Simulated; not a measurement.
Input for the program: R-wB97X-V/def2-TZVPPD on SiH4 (SMILES [SiH4]) with ghost functions. Files ending in .json are basis or fitting sets from the Basis Set Exchange.

Input:
```yaml
crystal:
  periodic: [false, false, false]
  atoms:
    - {symbol: Si, position_ang: [0.04975310, 0.05632914, -0.01268721]}
    - {symbol: H, position_ang: [0.11787617, 0.14422935, -1.48874344]}
    - {symbol: H, position_ang: [-1.33638392, -0.25746670, 0.40139849]}
    - {symbol: H, position_ang: [0.45894487, 1.34966639, 0.57991665]}
    - {symbol: H, position_ang: [0.95838262, -1.01139831, 0.46237679]}
basis:
  gaussian:
    orbitals: def2-TZVPPD.json
    ghost_atoms:
      - {symbol: H, position_ang: [-0.10323497, -0.11933107, 3.35926626]}
      - {symbol: H, position_ang: [-0.14336337, -0.15899551, 4.10091112]}
hamiltonian:
  xc: {name: wB97X-V}
scf: {lower_state_search: off}
```

Program output:

```
WARN dft: RAYON_NUM_THREADS=1 ignored (pool sized by the plan → 1); use --threads N
Functional definition: wB97X-V
these checks for a lower state are left out or cut short: stability, starts, cluster_reference, orbital_swaps, neighbouring_geometries, increment
integrals: 0.06 GiB planned
655 factors; their error is unknown
integrals: 0.09 GiB planned
226 factors; integrals over basis functions are off by at most 3.2e-5 eV
mean field: 0.57 GiB planned
mean field evaluation 1: about -7941.2006 eV, gradient 5.9e0 eV
mean field evaluation 2: about -7941.3630 eV, gradient 1.4e0 eV
mean field evaluation 4: about -7941.3795 eV, gradient 2.6e-1 eV
mean field evaluation 8: about -7941.3843 eV, gradient 4.1e-3 eV
mean field -7941.38425983 eV, -291.8404886853 hartree, gradient 7.5e-6 eV, S^2 0.000000; 0 other end points of the search recorded, 0 dependent functions left out
reference -7941.38425805 eV, -291.8404886197 hartree; 9, 9 occupied and 141, 141 virtual orbitals, 655 factors
Total energy: -7941.38425805 eV, -291.8404886197 hartree
Checks for a lower state left out: stability, starts, cluster_reference, orbital_swaps, neighbouring_geometries, increment
```

The run converged.

Cost: very roughly 3 core-seconds.
